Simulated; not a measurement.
A run for the program: R-CCSD(T)/aug-cc-pVDZ on HF (SMILES F) with ghost functions, monomers drawn apart or pushed together.

Input:
```yaml
crystal:
  periodic: [false, false, false]
  atoms:
    - {symbol: F, position_ang: [0.40323308, -0.14720807, 2.66904839]}
    - {symbol: H, position_ang: [1.07811250, -0.78397965, 2.66636582]}
basis:
  gaussian:
    orbitals: aug-cc-pVDZ
    ghost_atoms:
      - {symbol: F, position_ang: [-0.08442001, 0.71660412, -0.14915627]}
      - {symbol: H, position_ang: [-0.04780698, 0.55089004, 0.76703706]}
magnetization: {spin_polarized: false}
correlation: {method: ccsd_t, electrons: outside_noble_gas}
scf: {lower_state_search: off}
```

It printed:

```
WARN dft: RAYON_NUM_THREADS=2 ignored (pool sized by the plan → 2); use --threads N
Functional definition: HF
these checks for a lower state are left out or cut short: stability, starts, cluster_reference, orbital_swaps, neighbouring_geometries, increment
integrals: 0.03 GiB planned
504 factors; integrals over basis functions are off by at most 1.1e-3 eV
mean field: 0.07 GiB planned
mean field evaluation 1: about -2721.0719 eV, gradient 2.4e1 eV
mean field evaluation 2: about -2721.0717 eV, gradient 2.4e1 eV
mean field evaluation 4: about -2722.0326 eV, gradient 1.2e0 eV
mean field evaluation 8: about -2722.0372 eV, gradient 4.8e-5 eV
mean field -2722.03715173 eV, -100.0330202632 hartree, gradient 9.5e-7 eV, S^2 0.000000; 0 other end points of the search recorded, 0 dependent functions left out
1 core orbitals not correlated
reference -2722.03715173 eV, -100.0330202632 hartree; 4, 4 occupied and 59, 59 virtual orbitals, 504 factors
second order -6.07249013 eV of doubles, -0.00000000 eV of singles
coupled cluster: 0.12 GiB planned
cycle   1  -6.03648361 eV  change    3.6e-2 eV  update   5.2e-2
cycle   2  -6.14517295 eV  change   -1.1e-1 eV  update   1.3e-2
cycle   3  -6.17498811 eV  change   -3.0e-2 eV  update   6.5e-3
cycle   4  -6.17230670 eV  change    2.7e-3 eV  update   8.7e-4
cycle   5  -6.17177013 eV  change    5.4e-4 eV  update   2.8e-4
cycle   6  -6.17185084 eV  change   -8.1e-5 eV  update   7.0e-5
cycle   7  -6.17184244 eV  change    8.4e-6 eV  update   2.2e-5
cycle   8  -6.17183043 eV  change    1.2e-5 eV  update   6.1e-6
cycle   9  -6.17182890 eV  change    1.5e-6 eV  update   1.8e-6
perturbative correction -0.11547317 eV, -0.0042435607 hartree
Total energy: -2728.32445381 eV, -100.2640743527 hartree
Checks for a lower state left out: stability, starts, cluster_reference, orbital_swaps, neighbouring_geometries, increment
```

The calculation finished and met its thresholds.

Cost: around 0.9 core-seconds (rough).
